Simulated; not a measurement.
fcc Cu, treated with HSE06 (plane waves, PAW).

Run with plane-wave cutoff 520 eV, 16×16×16 k mesh, Fermi–Dirac smearing of a width set by the program, no spin polarisation, scalar-relativistic PAW data made under PBE.

Computed at the level's own relaxed cell.

Hill averages of the elastic tensor: K = 128.3 GPa, G = 51.2 GPa. Volume 11.983 Å³/atom, mean atomic mass 63.546 u.

Problem. Work out the density, the sound velocities of a polycrystal and the elastic Debye temperature at this level.

Solution. ρ = 1.66054 × 63.546/11.983 = 8.806 g/cm³. v_l = √[(K + 4G/3)/ρ] = 4.725 km/s and v_t = √(G/ρ) = 2.411 km/s. The mean follows from 3/v_m³ = 1/v_l³ + 2/v_t³: v_m = 2.701 km/s. Θ_D = (ħ/k_B) v_m (6π²/V)^(1/3) = 76.38 K Å s/km × 2.701 × 1.7033 Å⁻¹ = 351 K, counting all atoms of the cell.

Note: hybrids on metals are sensitive to the k mesh.
